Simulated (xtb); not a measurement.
xtb was given this input:
```
$ xtb mol.xyz --gfn 1 --chrg 1 --uhf 2 --json

# file mol.xyz
7

C      0.04765939     0.08243276    -0.05118241
O      0.27214038     1.15850639    -0.57845970
O     -1.15674511    -0.20174152     0.49367599
H     -1.74941322     0.55735887     0.38773571
C      0.98018779    -0.98897084     0.06432854
H      0.69019151    -1.90286014     0.54732555
H      1.96897649    -0.86938916    -0.33566831
```

Q: What does this run give for the total energy, partial charges in atom order?

A: 
```
Item                                                                                     Value
-----------------------------  ---------------------------------------------------------------
total energy                                                                       -14.5358 Eh
partial charges in atom order  C1 0.63, O2 -0.20, O3 -0.40, H4 0.47, C5 0.14, H6 0.19, H7 0.17
```
